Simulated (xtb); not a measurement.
H2S, charge -1, doublet, at the geometry of the source list (a state made from the parent by changing its charge; the spin is typed, not shown lowest). Base run: GFN0-xTB (xtb).

Geometry (Å):
```xyz
3

S     -0.0361     0.6123     0.0000
H     -0.9371    -0.3624     0.0000
H      0.9732    -0.2499     0.0000
```
Charge -1, spin multiplicity 2.
All else is at xtb's defaults.
Base energy -5.61877 Eh.

The base run was repeated with changes; each row names its change, and settings that it needs were set with it.

| change | ΔE vs base (kJ/mol) |
|---|---|
| base | 0.00 |
| etemp = 10000 | -63.6 |
| etemp = 3000 | -1.12 |
| file = coord | 0.00 |
| acc = 30 | 0.00 |
| acc = 0.0001 | 0.00 |
